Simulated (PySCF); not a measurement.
Homolysis of thioacetamide, bond by bond

Parent: `CC(N)=S` (C2H5NS). Atom numbers as in the mapped SMILES `[CH3:1][C:2]([NH2:3])=[S:4]`.

These are calculated values, PBE0-D3(BJ)/def2-TZVP in PySCF (grid level 2) at geometries from PBE0-D3(BJ)/def2-SVP. Zero-point and thermal terms (298.15 K, 1 bar) come from unscaled GFN2-xTB harmonic frequencies, with soft modes damped to free rotors in the entropy. These were taken at the GFN2-xTB minima.

| bond | r / Å | radicals | BDE(298 K) / eV | BDFE / eV | D₀ / eV | Dₑ / eV |
| --- | --- | --- | --- | --- | --- | --- |
| C1–C2 | 1.504 | CH3• + `N[C]=S` | 3.63 | 3.14 | 3.57 | 3.85 |
| C1–H | 1.103 | `[CH2]C(N)=S` + H• | 3.85 | 3.51 | 3.80 | 4.14 |
| C2–N3 | 1.344 | `C[C]=S` + NH2• | 4.34 | 3.82 | 4.27 | 4.55 |

Homolysis to relaxed radicals in the gas phase; the table need not hold every single bond outside rings.

Weakest of these: C1–C2 (3.63 eV); strongest: C2–N3 (4.34 eV).

Caveats: radicals beside a multiple bond are drawn in one resonance form, and their spin spreads.

Run with `OMP_NUM_THREADS=1 python redox_run.py task.json out` on 1 thread of Arm Neoverse V1, a shared host. Structures, frequencies and single points: 97 s of wall time.
